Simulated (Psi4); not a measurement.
# C2H6Si (SMILES C[Si]C) at B2PLYP/def2-SVP (density fitting, density fitting for correlation, sweep point 7)

What is the vertical ionisation energy of C2H6Si at B2PLYP/def2-SVP (density fitting, density fitting for correlation, sweep point 7)? 

Program for the calculation: Psi4 1.11.

4 further runs of the same task are left out: 4 set aside as unsound or not needed. Runs told in other sessions of the task aren't counted.

## (1) The molecule

C2H6Si has 9 atoms, charge 0, and is taken as a singlet. SMILES: `C[Si]C`. The shape is that of a PBE0-D4/def2-TZVP optimisation.

Bond lengths: C1–Si2 1.896 Å, Si2–C3 1.896 Å, C1–H4 1.102 Å, C1–H5 1.091 Å, C1–H6 1.095 Å, C3–H7 1.095 Å, C3–H8 1.091 Å, C3–H9 1.102 Å. Some angles: C1–Si2–C3 97.8°, Si2–C1–H4 105.3°, Si2–C1–H5 113.7°, Si2–C1–H6 114.0°, Si2–C3–H7 113.9°, Si2–C3–H8 113.7°, Si2–C3–H9 105.3°, H4–C1–H5 107.1°, H4–C1–H6 106.4°, H5–C1–H6 109.8°.

## (2) A single-point energy at B2PLYP/def2-SVP (density fitting, density fitting for correlation, sweep point 7)

Input file job.in:

```
memory 1.6 GB

molecule m {
  0 1
  C     -0.527400     1.047300    -0.805300
  Si     0.896800    -0.199700    -0.912800
  C      0.601900    -1.069400     0.746000
  H     -1.430700     0.480400    -1.082200
  H     -0.439700     1.875000    -1.511000
  H     -0.703500     1.436700     0.202600
  H     -0.455600    -1.193000     1.001000
  H      1.117900    -2.026600     0.837300
  H      1.028800    -0.397000     1.507100
  symmetry c1
}

set {
  puream               true
  scf_type             df
  num_frozen_docc      7
  dft_radial_points    150
  dft_spherical_points 974
}

energy_value = energy("b2plyp/def2-SVP")
print_variables()
```

Launch:

```sh
$ psi4 -n 1 job.in job.out
```

job.out:

```text
[...]
  Running in c1 symmetry.
[...]
  Nuclear repulsion =   97.704789447202899
[...]
  Multiplicity = 1
[...]
  Nalpha       = 16
  Nbeta        = 16
[...]
    Number of basis functions: 76
[...]
   @DF-RKS iter   1:  -368.52222940254080   -4.65311e-01   8.67861e-03 DIIS/ADIIS
[...]
   @DF-RKS iter   7:  -368.75880555368809   -4.61903e-08   7.03530e-07 DIIS
[...]
    Orbital Energies [Eh]
    ---------------------
    Doubly Occupied:
       1A    -67.212458     2A    -10.602049     3A    -10.602018
       4A     -5.624962     5A     -3.884304     6A     -3.878709
       7A     -3.876362     8A     -0.807848     9A     -0.771619
      10A     -0.514080    11A     -0.480897    12A     -0.474922
      13A     -0.453507    14A     -0.451428    15A     -0.353708
      16A     -0.248068
[...]
  @DF-RKS Final Energy:  -368.75880555368809
   => Energetics <=
    Nuclear Repulsion Energy =             97.7047894472028986
    One-Electron Energy =                -700.8340792141418660
    Two-Electron Energy =                 250.5916631725032744
    DFT Exchange-Correlation Energy =     -16.2211789592523701
    Empirical Dispersion Energy =           0.0000000000000000
    VV10 Nonlocal Energy =                  0.0000000000000000
    Total Energy =                       -368.7588055536880915
[...]
 Multipole Moments:
 ------------------------------------------------------------------------------------
     Multipole            Electronic (a.u.)      Nuclear  (a.u.)        Total (a.u.)
 ------------------------------------------------------------------------------------
 L = 1.  Multiply by 2.5417464519 to convert [e a0] to [Debye]
 Dipole X            :          2.8903692           -3.2500799           -0.3597107
 Dipole Y            :         -0.6334901            0.7124682            0.0789782
 Dipole Z            :         -2.9666790            3.3359784            0.3692994
 Magnitude           :                                                    0.5215470
[...]
```

Run time: 30 s. Hardware: 1 thread of Intel Xeon Platinum 8259CL at 2.50GHz (Skylake/Cascade Lake), shared host; peak memory 1.1 GiB.

## (3) The doublet cation at the same level

Input file calc.inp:

```
memory 1600 MB

molecule {
  1 2
  C     -0.527400     1.047300    -0.805300
  Si     0.896800    -0.199700    -0.912800
  C      0.601900    -1.069400     0.746000
  H     -1.430700     0.480400    -1.082200
  H     -0.439700     1.875000    -1.511000
  H     -0.703500     1.436700     0.202600
  H     -0.455600    -1.193000     1.001000
  H      1.117900    -2.026600     0.837300
  H      1.028800    -0.397000     1.507100
  symmetry c1
}

set {
  reference            uks
  puream               true
  scf_type             df
  num_frozen_docc      7
  dft_radial_points    150
  dft_spherical_points 974
  maxiter              100
}

result = energy('b2plyp/def2-SVP')
```

Launch:

```sh
$ psi4 calc.inp calc.out -n 1
```

calc.out:

```text
[...]
  Running in c1 symmetry.
[...]
  Nuclear repulsion =   97.704789447202899
[...]
  Multiplicity = 2
[...]
  Nalpha       = 16
  Nbeta        = 15
[...]
    Number of basis functions: 76
[...]
   @DF-UKS iter   1:  -368.24671487835906   -1.89797e-01   8.19268e-03 ADIIS/DIIS
[...]
   @DF-UKS iter   9:  -368.47159161376413   -3.39740e-08   3.61554e-07 DIIS
[...]
   @S^2 Observed:                7.550387917E-01
[...]
    Orbital Energies [Eh]
    ---------------------
    Alpha Occupied:
       1A    -67.522869     2A    -10.830729     3A    -10.830696
       4A     -5.932665     5A     -4.190510     6A     -4.190465
       7A     -4.182876     8A     -1.036238     9A     -0.990835
      10A     -0.770372    11A     -0.696352    12A     -0.688198
      13A     -0.668320    14A     -0.662971    15A     -0.591190
      16A     -0.546820
    Alpha Virtual:
      17A     -0.278284    18A     -0.133458    19A     -0.091624
      20A     -0.028095    21A     -0.012025    22A     -0.008122
      23A      0.005463    24A      0.014961    25A      0.028022
[...]
  @DF-UKS Final Energy:  -368.47159161376413
   => Energetics <=
    Nuclear Repulsion Energy =             97.7047894472028986
    One-Electron Energy =                -692.8562297108555867
    Two-Electron Energy =                 242.7611309319574957
    DFT Exchange-Correlation Energy =     -16.0812822820689121
    Empirical Dispersion Energy =           0.0000000000000000
    VV10 Nonlocal Energy =                  0.0000000000000000
    Total Energy =                       -368.4715916137641329
  UHF NO Occupations:
  HONO-2 :   14  A 1.9992370
  HONO-1 :   15  A 1.9983825
[...]
 Multipole Moments:
 ------------------------------------------------------------------------------------
     Multipole            Electronic (a.u.)      Nuclear  (a.u.)        Total (a.u.)
 ------------------------------------------------------------------------------------
 L = 1.  Multiply by 2.5417464519 to convert [e a0] to [Debye]
 Dipole X            :          3.5100344           -3.2500799            0.2599545
 Dipole Y            :         -0.7696984            0.7124682           -0.0572302
 Dipole Z            :         -3.6038780            3.3359784           -0.2678996
 Magnitude           :                                                    0.3776530
[...]
```

Run time: 57 s. Hardware: 1 thread of Intel Xeon Platinum 8259CL at 2.50GHz (Skylake/Cascade Lake), shared host; peak memory 1.1 GiB.

## (4) Outcome

At B2PLYP/def2-SVP (density fitting, density fitting for correlation, sweep point 7), 7 core orbitals frozen:

| quantity | value |
| --- | --- |
| singlet C2H6Si: total energy | -368.88318 Eh |
| singlet C2H6Si: HOMO energy (SCF part's orbitals) | -6.75 eV |
| singlet C2H6Si: LUMO energy (SCF part's orbitals) | -0.71 eV |
| singlet C2H6Si: HOMO–LUMO gap (SCF part's orbitals) | 6.04 eV |
| doublet cation: total energy | -368.58822 Eh |
| doublet cation: HOMO energy (SCF part's orbitals) (highest over α and β) | -14.88 eV |
| doublet cation: LUMO energy (SCF part's orbitals) (lowest over α and β) | -8.87 eV |
| doublet cation: ⟨S²⟩ | 0.755 |
| vertical ionisation energy (to the doublet cation) | 8.026 eV |

Removing an electron at fixed nuclei costs 8.03 eV (774 kJ/mol). −ε(HOMO) before ionisation, 6.75 eV, is 1.28 eV below this ionisation energy.
